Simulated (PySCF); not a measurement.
Löwdin shares of the frontier orbitals

Compound: diethylphosphine, C₄H₁₁P.
Z-matrix (Å and degrees, GFN2-xTB geometry), rows numbered from 1:
```
C 
C   1  1.5229
P   2  1.8648  1  111.50
C   3  1.8648  2   97.76  1   168.57
C   4  1.5228  3  111.51  2  -168.47
H   1  1.0879  2  110.50  3    57.69
H   1  1.0886  2  110.49  3   177.81
H   1  1.0886  2  110.63  3   -62.08
H   2  1.0937  1  110.49  3   122.40
H   2  1.0946  1  109.85  3  -118.60
H   3  1.4042  2   95.23  1    72.55
H   4  1.0945  3  107.14  2    71.35
H   4  1.0937  3  109.78  2   -45.69
H   5  1.0879  4  110.52  3   -57.79
H   5  1.0884  4  110.61  3    61.82
H   5  1.0887  4  110.51  3  -178.02
```

Computed with TDDFT CAM-B3LYP/def2-SVPD, vertical, gas phase, core orbitals frozen in the response (PySCF).

Kohn–Sham orbitals with the atoms that hold most of them (Löwdin shares over 4%, at most four atoms; ? is withheld):

```tsv
orbital	ε (eV)	atoms
HOMO-3	-11.16	C4 14%, C2 14%, C5 14%, C1 13%
HOMO-2	-10.60	P3 24%, H11 18%, C4 15%, C2 15%
HOMO-1	-9.90	P3 23%, C2 18%, C4 18%, C1 12%
HOMO	?	?
LUMO	1.29	?
LUMO+1	1.38	P3 14%, C5 14%, C1 14%, C4 8%
LUMO+2	2.06	C1 12%, C5 12%, P3 7%, H8 7%
```

Problem. Which atoms hold the LUMO, and with what shares?

Solution. P3 (bonded to 2 C and H) 16%; C2 (bonded to C, P and 2 H) 12%; C4 (bonded to C, P and 2 H) 12%; H11 (bonded to P) 9%. By element: carbon 24% or more, phosphorus 16%, hydrogen 9% or more.

Problem. Which atoms hold the HOMO, and with what shares?

Solution. P3 (bonded to 2 C and H) 62%; C4 (bonded to C, P and 2 H) 11%; C2 (bonded to C, P and 2 H) 11%; H11 (bonded to P) 7%. By element: phosphorus 62%, carbon 22% or more, hydrogen 7% or more.

Problem. What is the HOMO energy, and the HOMO–LUMO gap?

Solution. ε(HOMO) = -8.06 eV; the gap is 9.35 eV (0.3437 hartree).

Problem. The HOMO–LUMO gap is 9.35 eV. Where does the response calculation put the lowest singlet, and from which orbitals?

Solution. S1 is at 6.31 eV (f = 0.039), 3.04 eV below the gap, made of HOMO→LUMO (85%), HOMO→LUMO+3 (11%). 

Problem. One configuration dominates each of S1, S2 and S5. Which, and how do the shares of the two leading atoms of either orbital change from the occupied to the empty one?

Solution. 
- S1 (6.31 eV, f 0.039), HOMO→LUMO (85%): P3 62% → 16%, C4 11% → 12%, C2 11% → 12%
- S2 (6.43 eV, f 0.103), HOMO→LUMO+1 (85%): P3 62% → 14%, C4 11% → 8%, C5 at most 7% → 14%
- S5 (7.98 eV, f 0.0001), HOMO-1→LUMO (77%): P3 23% → 16%, C2 18% → 12%

One conformer stands for the species.

Time and hardware: the TDDFT CAM-B3LYP/def2-SVPD run behind this (16 atoms in its input) took 29 s (wall time) on one thread of Arm Neoverse V1, with a peak memory of 0.87 GiB. The host was shared, so the time is rough.
